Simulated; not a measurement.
System: C4H5OSi, net charge 0, doublet state. SMILES: [SiH2]c1ccoc1
Geometry: optimised at B3LYP-D3(BJ)/def2-TZVP.

Wanted: enthalpy of formation at 298 K, in kcal/mol. Set-up: dispersion terms only where a functional's name holds one; open shells spin-unrestricted; no spin-orbit coupling; non-relativistic. Ab initio and DFT rows: single points at B3LYP-D3(BJ) geometries, with unscaled harmonic terms from B3LYP/6-31G* at its own minima, enthalpies of formation by atomisation with measured atoms.

```tsv
species	coefficient	E at B3LYP/STO-3G, Eh	E at wB97M-V/def2-TZVPD, Eh	H(298 K) - E, kcal/mol
[SiH2]c1ccoc1	+1	-513.78341	-520.06046	51.95
C atom	-4	-37.35240	-37.84643	-
H atom	-5	-0.46753	-0.49411	-
O atom	-1	-74.03486	-75.07806	-
Si atom	-1	-285.94209	-289.35271	-
```

The atoms take no thermal term, since their enthalpies of formation at 0 K are used: the result is the sum of coefficient times E, plus the molecule's thermal term, plus number times (enthalpy of formation minus H(298) - H(0)) over the atoms. Measured values of the atoms (G2/97 table in ASE), kcal/mol:

| atom | number | enthalpy of formation of the gas at 0 K | H(298) - H(0) of the element's standard state |
|---|---|---|---|
| C | 4 | 169.98 | 0.25 |
| H | 5 | 51.63 | 1.01 |
| O | 1 | 58.99 | 1.04 |
| Si | 1 | 106.60 | 0.76 |

 1 Eh = 627.5095 kcal/mol.

Question: Compute it at each level from the table.

Answer: 
- B3LYP/STO-3G: the sum of coefficient times E is -2.05921 Eh, or -1292.17 kcal/mol; the thermal terms add 51.95; the atoms' measured terms add 1095.81. Result: -144.4 kcal/mol.
- wB97M-V/def2-TZVPD: the sum of coefficient times E is -1.77342 Eh, or -1112.84 kcal/mol; the thermal terms add 51.95; the atoms' measured terms add 1095.81. Result: 34.9 kcal/mol.
